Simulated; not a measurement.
Bonds to the group Y in adamantane-like cage (HSn)3(YSn)O6. Isolated molecules, 0 K electronic values unless said otherwise. Each species was relaxed from one start; no search for lower structures was made at this level. In the def2 sets, heavy atoms carry core potentials. Quantity: electronic energy of homolysis of the metal–ligand bond (relaxed doublet parts, no counterpoise, zero-point or spin–orbit term). Level 1: PBE-D3(BJ)/def2-SVP // B3LYP-D3(BJ)/def2-SVP. Level 2: CAM-B3LYP-D3(BJ)/def2-SVP // B3LYP-D3(BJ)/def2-SVP. In def2-SVP the basis set superposition error makes bonds too strong.

| case | level 1 (kcal/mol) | level 2 (kcal/mol) |
|---|---|---|
| allyl: adamantane-like cage (HSn)3(allylSn)O6 | 52.1 | withheld |
| trifluoromethyl: adamantane-like cage (HSn)3(trifluoromethylSn)O6 | 59.4 | 61.6 |
| tert-butyl: adamantane-like cage (HSn)3(tert-butylSn)O6 | 60.0 | 62.6 |
| isopropyl: adamantane-like cage (HSn)3(isopropylSn)O6 | 62.6 | 65.1 |
| n-butyl: adamantane-like cage (HSn)3(n-butylSn)O6 | 66.7 | 69.1 |
| but-3-enyl: adamantane-like cage (HSn)3(but-3-enylSn)O6 | 67.0 | 69.5 |
| vinyl: adamantane-like cage (HSn)3(vinylSn)O6 | 74.9 | 78.4 |
| phenyl: adamantane-like cage (HSn)3(phenylSn)O6 | 76.1 | 80.4 |

Problem. Fit level 2 = a + b·x to the 7 complete rows by least squares, with x = level 1 in kcal/mol. Give a, b and the rms residual, and predict the withheld value.

Solution. Means of the 7 rows: x̄ = 66.671, ȳ = 69.529 kcal/mol. Σ(x − x̄)² = 270.67 and Σ(x − x̄)(y − ȳ) = 297.39, so b = 1.099 and a = ȳ − b·x̄ = -3.74 kcal/mol. The rms residual is 0.34 kcal/mol. At x = 52.1 the line gives 53.5 kcal/mol, outside the range of the fitted rows. The run for allyl: adamantane-like cage (HSn)3(allylSn)O6 gave 54.5 kcal/mol, so the line is off by 1.0 kcal/mol, more than twice the rms residual.

Codes: unnamed code.
